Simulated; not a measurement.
in.yaml

```yaml
crystal:
  periodic: [false, false, false]
  atoms:
    - {symbol: Si, position_ang: [0.000000, 0.000000, 0.000000]}
    - {symbol: Si, position_ang: [0.000000, 0.000000, 2.397800]}
basis:
  gaussian: {orbitals: "6-31G*"}
magnetization: {spin_polarized: false, initial_magnetization: 4}
correlation: {method: sc_nevpt2, electrons: outside_noble_gas, active_space: {window: {electrons: 6, orbitals: 6}, states: [{multiplicity: 5, weights: [1, 1]}], root: 5}}
```

```sh
$ dft run in.yaml --threads 1 --pin off --events-out ev --progress --plain --max-ram 2393MiB
```

(1) One thing in this input was set wrong on purpose, beside settings that are merely unusual. What is the gravest fault, and what does the program do?

## Answers

(1) Root beyond the states. How the run ends: refused.
```
Error: the active space averages no state 5, counted from zero
```

The run behind this (2 atoms in its input) lasted 0.03 s of wall time on one thread of Arm Neoverse V2. The host was shared, and the program was a development build.
